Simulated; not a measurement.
# C2H5F2−: a reaction over two bond lengths

The runs use an electronic-structure code; RKS PBE0-D4/def2-SVPD.

### 1 Reference: C2H5F2− by itself

The input, input.yaml:

```yaml
crystal:
  periodic: [false, false, false]
  atoms:
    - { symbol: F, position_ang: [-1.7621, -0.45529, -0.400934] }
    - { symbol: C, position_ang: [-0.262436, -0.45067, 0.388284] }
    - { symbol: C, position_ang: [0.336187, 0.604576, -0.529469] }
    - { symbol: F, position_ang: [1.18036, -0.64472, 1.381463] }
    - { symbol: H, position_ang: [-0.144695, -1.512051, 0.151906] }
    - { symbol: H, position_ang: [-0.761534, -0.152657, 1.314701] }
    - { symbol: H, position_ang: [0.301833, 0.251163, -1.579059] }
    - { symbol: H, position_ang: [1.381332, 0.828178, -0.246576] }
    - { symbol: H, position_ang: [-0.268947, 1.531472, -0.480217] }
total_charge: -1
basis:
  gaussian: { orbitals: def2-SVPD }
hamiltonian:
  xc: pbe0
  dispersion: d4
output:
  forces: true
relax:
  f_tol: 0.02
  max_steps: 120
  constraints: [{ distance: [1, 3] }, { distance: [0, 1] }]
  escape_saddle: false
```

Launch:

```sh
dft run input.yaml --threads 1 --pin off --max-ram 2560MiB --backend cpu --events-out ev --progress --plain --runs-dir out
```

Q: Estimate wall time and peak memory on 1 thread of Arm Neoverse V1, shared host.

About 18 s, with a peak of 0.22 GiB.
